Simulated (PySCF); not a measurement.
Unrelated species, one level of theory. Theory: TDDFT B3LYP/def2-SVPD, vertical, gas phase, core orbitals frozen in the response (PySCF 2.14.0, density-fitted response routines). Geometries: GFN2-xTB; one conformer of each isolated species. Triplets are in the Tamm–Dancoff approximation. 'Strongest' means the level of largest summed f among the lowest 8 singlets; it needn't be the same kind of state in each. Ions are computed without counter-ions or solvent.

Task: Rank by computed HOMO energy, lowest first.
A. `N#CCCP=C=O`
B. `N#CC1CC1`
C. `C(C[SiH2]N(C)C)#N`
D. `C=C[C@H]1CO[C+](C)O1`
E. `c1cc[nH]c1`
F. `C#C/C=N/C`
G. `C/C=C/C#N`
H. `O=[PH]1CC=CC1`

Result: D (-12.11 eV), B (-8.40 eV), G (-7.77 eV), H (-7.53 eV), F (-7.33 eV), A (-6.67 eV), C (-6.50 eV), E (-5.94 eV).

```csv
SMILES,HOMO (eV),LUMO (eV),f (strongest),f (S1),first f ≥ 0.01 (nm),S1 mainly
C=C[C@H]1CO[C+](C)O1,-12.11,-6.73,0.23,0.024,269,H→L (99%)
N#CC1CC1,-8.40,0.04,0.08,0.002,163,H→L (82%)
C/C=C/C#N,-7.77,-1.59,0.43,0.426,201,H→L (91%)
O=[PH]1CC=CC1,-7.53,-0.45,0.07,0.013,202,H-1→L (90%)
C#C/C=N/C,-7.33,-1.54,0.28,0.001,220,H→L (99%)
N#CCCP=C=O,-6.67,-2.39,0.11,0.001,215,H→L (99%)
CN(C)[SiH2]CC#N,-6.50,0.02,0.02,0.011,224,H→L (80%)
c1cc[nH]c1,-5.94,0.51,0.17,0.000,191,H→L (100%)
```

H and L stand for HOMO and LUMO.

Timing: 8 timed runs behind this (TDDFT B3LYP/def2-SVPD; inputs of 10 to 17 atoms) took 7.7 to 49 s of wall time each (median 17 s), on one thread of Arm Neoverse N1 or Arm Neoverse V1 (where recorded). Some hosts were shared, so the times are rough.
